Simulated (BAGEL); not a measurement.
# HF/6-31G(d) (density fitting with qzvpp-jkfit, spherical functions) run of C3H4F2 (SMILES F/C=C\CF)

Aim: the energy change on altering one bond length of C3H4F2 at HF/6-31G* (density fitting with qzvpp-jkfit, spherical functions), from 2 runs. 

The results are computed with BAGEL 1.2.2.

1 further run of the same task is left out (set aside as unsound or not needed).

## (1) The molecule

C3H4F2: 9 atoms, total charge 0, spin state singlet. SMILES: `F/C=C\CF`. The shape is that of a PBE0-D4/def2-TZVP optimisation. This is one conformer, not always the lowest.

Bond lengths: F1–C2 1.336 Å, C2–C3 1.320 Å, C3–C4 1.485 Å, C4–F5 1.387 Å, C2–H6 1.084 Å, C3–H7 1.084 Å, C4–H8 1.095 Å, C4–H9 1.091 Å. Some angles: F1–C2–C3 122.6°, C2–C3–C4 124.9°, C3–C4–F5 109.9°, F1–C2–H6 112.2°, C3–C2–H6 125.2°, C2–C3–H7 117.2°, C4–C3–H7 117.9°, C3–C4–H8 111.0°, C3–C4–H9 111.5°, F5–C4–H8 107.0°.

## (2) The energy at HF/6-31G(d) (density fitting with qzvpp-jkfit, spherical functions)

File input.json:

```json
{ "bagel" : [

{
  "title" : "molecule",
  "basis" : "6-31gs.json",
  "df_basis" : "qzvpp-jkfit",
  "angstrom" : true,
  "geometry" : [
    { "atom" : "F", "xyz" : [      -1.771300,       0.696200,      -0.764200 ] },
    { "atom" : "C", "xyz" : [      -0.756800,      -0.083800,      -1.148800 ] },
    { "atom" : "C", "xyz" : [       0.269900,      -0.355400,      -0.364300 ] },
    { "atom" : "C", "xyz" : [       0.439500,       0.155200,       1.019400 ] },
    { "atom" : "F", "xyz" : [       1.656600,       0.811400,       1.133700 ] },
    { "atom" : "H", "xyz" : [      -0.888900,      -0.458700,      -2.156900 ] },
    { "atom" : "H", "xyz" : [       1.042400,      -1.001300,      -0.765600 ] },
    { "atom" : "H", "xyz" : [       0.449800,      -0.666700,       1.742700 ] },
    { "atom" : "H", "xyz" : [      -0.352600,       0.856800,       1.286900 ] }
  ]
},

{
  "title" : "hf"
},

{
  "title" : "print",
  "file" : "orbitals.molden",
  "orbitals" : true
}

]}
```

The basis set 6-31G* is read from a file made from the Basis Set Exchange's data (not shown).

Launch:

```sh
$ BAGEL_NUM_THREADS=1 BAGEL input.json > input.out
```

Standard output:

```text
* using 1 threads per process

  ===============================================================
  ===============================================================

  *** Geometry ***

  { "atom" : "F", "xyz" : [     -3.347272,      1.315627,     -1.444129 ] },
  { "atom" : "C", "xyz" : [     -1.430145,     -0.158359,     -2.170917 ] },
  { "atom" : "C", "xyz" : [      0.510037,     -0.671609,     -0.688427 ] },
  { "atom" : "C", "xyz" : [      0.830535,      0.293285,      1.926387 ] },
  { "atom" : "F", "xyz" : [      3.130520,      1.533324,      2.142383 ] },
  { "atom" : "H", "xyz" : [     -1.679778,     -0.866817,     -4.075950 ] },
  { "atom" : "H", "xyz" : [      1.969851,     -1.892183,     -1.446774 ] },
  { "atom" : "H", "xyz" : [      0.849999,     -1.259880,      3.293226 ] },
  { "atom" : "H", "xyz" : [     -0.666317,      1.619117,      2.431889 ] },

  Number of auxiliary basis functions:      451

  Since a DF basis is specified, we compute 2- and 3-index integrals:
    o Being stored without compression. Storage requirement is 0.022 GB

  Number of basis functions:       78
  Number of electrons      :       40

    * METHOD: MOLECULE                             0.82

  *** RHF ***

  === Nuclear Repulsion ===
   168.4425521106

      * DIIS with orbital gradients will be used.

  === RHF iteration (6-31gs.json) ===
      0       -314.57886533          0.01934929           0.13
      1       -314.71243387          0.01087862           0.12
      2       -314.76034859          0.00185788           0.10
      3       -314.76227096          0.00038567           0.11
      4       -314.76236259          0.00013778           0.09
      5       -314.76237717          0.00004320           0.12
      6       -314.76237920          0.00002446           0.13
      7       -314.76237967          0.00000514           0.10
      8       -314.76237970          0.00000221           0.12
      9       -314.76237970          0.00000093           0.11
     10       -314.76237970          0.00000028           0.10
     11       -314.76237970          0.00000010           0.09
     12       -314.76237970          0.00000003           0.09
     13       -314.76237970          0.00000001           0.09
     14       -314.76237970          0.00000000           0.12
    * SCF iteration converged.

    * Permanent dipole moment:
           (    0.287309,     0.734261,     0.344420) a.u.

    * METHOD: HF                                   2.12

    * METHOD: PRINT                                0.02

  ===============================================================
```

Wall time 3.6 s (1 thread of Intel Xeon at 2.50GHz (Skylake/Cascade Lake), shared host).

## (3) The distorted shape at the same level

File input.json:

```json
{ "bagel": [

{
  "title": "molecule",
  "basis": "6-31gs.json",
  "df_basis": "qzvpp-jkfit",
  "angstrom": true,
  "geometry": [
    { "atom": "F", "xyz": [   -2.582881,    1.320185,   -0.456527 ] },
    { "atom": "C", "xyz": [   -0.756800,   -0.083800,   -1.148800 ] },
    { "atom": "C", "xyz": [    0.269900,   -0.355400,   -0.364300 ] },
    { "atom": "C", "xyz": [    0.439500,    0.155200,    1.019400 ] },
    { "atom": "F", "xyz": [    1.656600,    0.811400,    1.133700 ] },
    { "atom": "H", "xyz": [   -0.888900,   -0.458700,   -2.156900 ] },
    { "atom": "H", "xyz": [    1.042400,   -1.001300,   -0.765600 ] },
    { "atom": "H", "xyz": [    0.449800,   -0.666700,    1.742700 ] },
    { "atom": "H", "xyz": [   -0.352600,    0.856800,    1.286900 ] }
  ]
},
{ "title": "hf" },
{ "title": "print", "file": "orbitals.molden", "orbitals": true }

]}
```

The basis set 6-31G* is read from a file made from the Basis Set Exchange's data (not shown).

Launch:

```sh
$ BAGEL_NUM_THREADS=1 BAGEL input.json > input.out
```

Standard output:

```text
* using 1 threads per process

  ===============================================================
  ===============================================================

  *** Geometry ***

  { "atom" : "F", "xyz" : [     -4.880938,      2.494788,     -0.862711 ] },
  { "atom" : "C", "xyz" : [     -1.430145,     -0.158359,     -2.170917 ] },
  { "atom" : "C", "xyz" : [      0.510037,     -0.671609,     -0.688427 ] },
  { "atom" : "C", "xyz" : [      0.830535,      0.293285,      1.926387 ] },
  { "atom" : "F", "xyz" : [      3.130520,      1.533324,      2.142383 ] },
  { "atom" : "H", "xyz" : [     -1.679778,     -0.866817,     -4.075950 ] },
  { "atom" : "H", "xyz" : [      1.969851,     -1.892183,     -1.446774 ] },
  { "atom" : "H", "xyz" : [      0.849999,     -1.259880,      3.293226 ] },
  { "atom" : "H", "xyz" : [     -0.666317,      1.619117,      2.431889 ] },

  Number of auxiliary basis functions:      451

  Since a DF basis is specified, we compute 2- and 3-index integrals:
    o Being stored without compression. Storage requirement is 0.022 GB

  Number of basis functions:       78
  Number of electrons      :       40

    * METHOD: MOLECULE                             0.57

  *** RHF ***

  === Nuclear Repulsion ===
   150.3727831616

      * DIIS with orbital gradients will be used.

  === RHF iteration (6-31gs.json) ===
      0       -314.19201425          0.02315761           0.12
      1       -314.07707427          0.02956977           0.11
      2       -314.53686900          0.00481135           0.11
      3       -314.54984102          0.00191492           0.09
      4       -314.55215089          0.00051669           0.10
      5       -314.55243608          0.00023178           0.16
      6       -314.55248335          0.00007845           0.16
      7       -314.55249139          0.00003127           0.14
      8       -314.55249200          0.00001469           0.14
      9       -314.55249212          0.00000597           0.13
     10       -314.55249215          0.00000287           0.12
     11       -314.55249216          0.00000130           0.10
     12       -314.55249217          0.00000078           0.13
     13       -314.55249217          0.00000048           0.13
     14       -314.55249217          0.00000021           0.11
     15       -314.55249217          0.00000010           0.09
     16       -314.55249217          0.00000007           0.11
     17       -314.55249217          0.00000003           0.11
     18       -314.55249217          0.00000001           0.12
    * SCF iteration converged.

    * Permanent dipole moment:
           (   -1.540933,     1.898275,     0.494559) a.u.

    * METHOD: HF                                   2.65

    * METHOD: PRINT                                0.02

  ===============================================================
```

Wall time 3.9 s (1 thread of Intel Xeon at 2.50GHz (Skylake/Cascade Lake), shared host).

## (4) Summary of results

At HF/6-31G* (density fitting with qzvpp-jkfit, spherical functions):

| quantity | value |
| --- | --- |
| first shape: total energy | -314.76238 Eh |
| first shape: dipole moment | 2.19 D |
| first shape: HOMO energy | -10.46 eV |
| first shape: LUMO energy | 4.56 eV |
| first shape: HOMO–LUMO gap | 15.02 eV |
| distorted shape: total energy | -314.55249 Eh |
| distorted shape: dipole moment | 6.34 D |
| distorted shape: HOMO energy | -11.47 eV |
| distorted shape: LUMO energy | -0.42 eV |
| distorted shape: HOMO–LUMO gap | 11.06 eV |
| energy change with the F1–C2 bond stretched from 1.336 to 2.405 Å | 5.711 eV |

With the F1–C2 bond stretched from 1.336 to 2.405 Å the energy rises by 5.71 eV (132 kcal/mol). The first shape isn't relaxed at this level, so the change isn't measured from a minimum. A restricted reference can't describe the breaking bond well at this length.
